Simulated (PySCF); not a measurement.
Isomers of C4H9PS.

All values: CAM-B3LYP/def2-SVPD (PySCF) at GFN2-xTB geometries, gas phase, one conformer each. Core orbitals are frozen in the response; Δα² is half the sum of the squared differences of the principal polarisabilities.

(1) Rank by mean static polarisability, lowest first.
A. `[CH3:1][C@H:2]1[CH2:3][P@@H:4](=[S:5])[CH2:6]1` with C1–C2–C3–P4 141°, C2–C3–P4–S5 -140°, C3–P4–C6–C2 16°, C1–C2–C6–P4 -141°
B. `[CH2:1]=[C:2]([CH3:3])[P@H:4]([CH3:5])=[S:6]` with C1–C2–P4–C5 109°
C. `[CH2:1]1[CH2:2][S:3][CH2:4][CH2:5][PH:6]1` with P6–C1–C2–S3 -67°, C1–C2–S3–C4 65°, C2–S3–C4–C5 -65°, S3–C4–C5–P6 67°

(2) Rank by HOMO–LUMO gap, highest first.
A. `[CH2:1]=[C:2]([CH3:3])[P@H:4]([CH3:5])=[S:6]` with C1–C2–P4–C5 109°
B. `[CH2:1]1[CH2:2][S:3][CH2:4][CH2:5][PH:6]1` with P6–C1–C2–S3 -67°, C1–C2–S3–C4 65°, C2–S3–C4–C5 -65°, S3–C4–C5–P6 67°
C. `[CH3:1][CH2:2][C@@H:3]1[CH2:4][P@@H:5]1=[S:6]` with C1–C2–C3–C4 161°

## Answers

(1) C (13.24 Å³), A (13.80 Å³), B (14.03 Å³).

(2) B (8.94 eV), C (8.55 eV), A (8.15 eV).

All values together:

| SMILES | μ (D) | HOMO (eV) | LUMO (eV) | α (Å³) | Δα (Å³) |
| --- | --- | --- | --- | --- | --- |
| C1CSCCP1 | 0.80 | -7.69 | 1.26 | 13.24 | 2.95 |
| C=C(C)[P@H](C)=S | 4.85 | -7.75 | 0.41 | 14.03 | 4.04 |
| CC[C@@H]1C[P@@H]1=S | 4.26 | -7.63 | 0.92 | 13.81 | 4.19 |
| C[C@H]1C[P@@H](=S)C1 | 4.95 | -7.84 | 0.98 | 13.80 | 5.90 |

Conformers: `[CH2:1]1[CH2:2][S:3][CH2:4][CH2:5][PH:6]1` with P6–C1–C2–S3 -67°, C1–C2–S3–C4 65°, C2–S3–C4–C5 -65°, S3–C4–C5–P6 67°; `[CH2:1]=[C:2]([CH3:3])[P@H:4]([CH3:5])=[S:6]` with C1–C2–P4–C5 109°; `[CH3:1][CH2:2][C@@H:3]1[CH2:4][P@@H:5]1=[S:6]` with C1–C2–C3–C4 161°; `[CH3:1][C@H:2]1[CH2:3][P@@H:4](=[S:5])[CH2:6]1` with C1–C2–C3–P4 141°, C2–C3–P4–S5 -140°, C3–P4–C6–C2 16°, C1–C2–C6–P4 -141°.

Timing: 4 timed runs behind this (TDDFT CAM-B3LYP/def2-SVPD; inputs of 15 atoms) needed 37 s to 1.7 min of wall time each, on one thread of Arm Neoverse V1 or Arm Neoverse V2 (where recorded). Some hosts were shared with other jobs.
